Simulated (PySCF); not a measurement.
**Question.** Write Cartesian coordinates for InChI=1S/CCl3F/c2-1(3,4)5 as optimised with PBE0-D3(BJ)/def2-SVP.

**Answer.** 
```
atom  x, y, z in Å
F1     0.1321    0.6557   -1.2340
C2     0.0136    0.0277   -0.0716
Cl3    1.2223    0.6726    1.0437
Cl4   -1.6131    0.3079    0.5580
Cl5    0.2800   -1.6997   -0.3327
```

Any rigid rotation of these coordinates is as good. Atoms count from 1 in this order. All 3 C–Cl bonds measure 1.766 to 1.767 Å.

Bonds between heavy atoms (Å): F1–C2 1.326, C2–Cl3 1.766, C2–Cl4 1.767, C2–Cl5 1.767.

Method used: PBE0-D3(BJ)/def2-SVP geometry optimisation, gas phase (PySCF).

Point group: C3v (tolerance 0.08 Å). No PBE0-D3(BJ)/def2-SVP frequencies stand behind this structure, so it isn't proved a minimum.

---

Q: Give a PBE0-D3(BJ)/def2-SVP geometry of `C[C](=O)[GeH3]`.

A: 
```xyz
10
C2H6GeO angstrom
C     -1.718   -0.334    0.247
C     -0.469    0.390   -0.181
O     -0.484    1.502   -0.643
Ge     1.314   -0.516    0.062
H     -2.597    0.308    0.098
H     -1.637   -0.628    1.306
H     -1.825   -1.266   -0.332
H      1.897   -0.047    1.407
H      1.187   -2.053    0.085
H      2.234   -0.071   -1.083
```

Any rigid rotation of these coordinates is as good. Atoms count from 1 in this order. The 4 heavy atoms lie in one plane (0.004 Å rms). Ge4 (germanium bonded to C and 3 H) is tetrahedral (angles from 107.7° to 112.2°).

Bonds between heavy atoms (Å): C1–C2 1.505, C2=O3 1.205, C2–Ge4 2.015.

Theory: PBE0-D3(BJ)/def2-SVP geometry optimisation, gas phase (PySCF 2.14.0).

Not checked by PBE0-D3(BJ)/def2-SVP frequencies.

---

Question: What does the GFN2-xTB structure of `O=S(=O)([O-])CF` look like in three dimensions? (Charge -1.)

Answer: 
Z-matrix in Å and degrees, rows numbered from 1:
```
O 
S   1  1.4549
O   2  1.4550  1  115.00
O   2  1.4616  1  114.30  3   135.13
C   2  1.8605  1  105.48  3  -115.71
F   5  1.3688  2  112.48  1    61.21
H   5  1.0886  2  107.74  1   -58.29
H   5  1.0886  2  107.66  1  -179.34
```

S2 (sulfonyl sulfur) is distorted tetrahedral (angles from 100.3° to 115.0°).

Structure optimised with GFN2-xTB, isolated species.

Point group: Cs (tolerance 0.08 Å). No frequency check.

These are computed values.

Cost: 3 timed runs behind this (inputs of 5 to 10 atoms) needed 13 to 23 s of wall time each, on one thread of Intel Xeon 6975P-C (where recorded). Some hosts were shared with other jobs, which can slow a run.
